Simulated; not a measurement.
Breaking the N1–O2 bond in NO (multiplicity 2 held). Energies count from the point at 1.145 Å.


R- and RO- levels are restricted; in cc, def2 and unpolarised 6-31G sets they are followed outwards from rest. Unrestricted levels (U-) break spin symmetry where that is lower. Curves can end on different states.

Frozen-core correlation.

Programs: an electronic-structure code. Each number belongs to the level named beside it.

Energies in kcal/mol.

```
R (Å)  U-HF/cc-pVTZ  RO-PBE/cc-pVTZ  U-PBE/cc-pVTZ  U-MP2/cc-pVTZ
-----  ------------  --------------  -------------  -------------
0.916         103.4           126.5          126.6          125.5
1.030          13.0            25.6           25.6           24.3
1.145           0.0             0.0            0.0            0.0
1.259          14.0             8.9            8.8           39.1
1.374          30.9            32.0           31.9           69.6
1.546          54.3            73.8           73.3          107.3
1.717          62.9           113.9          107.9          138.0
2.004          59.6           168.1          143.4          150.3
2.290          55.8           205.7          159.5          151.3
2.633          54.0           234.1          167.0          151.3
3.091          53.4           254.6          170.4          151.4
3.664          53.3           266.4          171.6          151.5
4.580          53.3           272.7          171.9          151.6
```

Doubts at one or more of the structures used: a spin-contaminated determinant (U-HF/cc-pVTZ, U-PBE/cc-pVTZ, U-MP2/cc-pVTZ); a restricted determinant that unrestricted orbitals would lower (RO-PBE/cc-pVTZ).
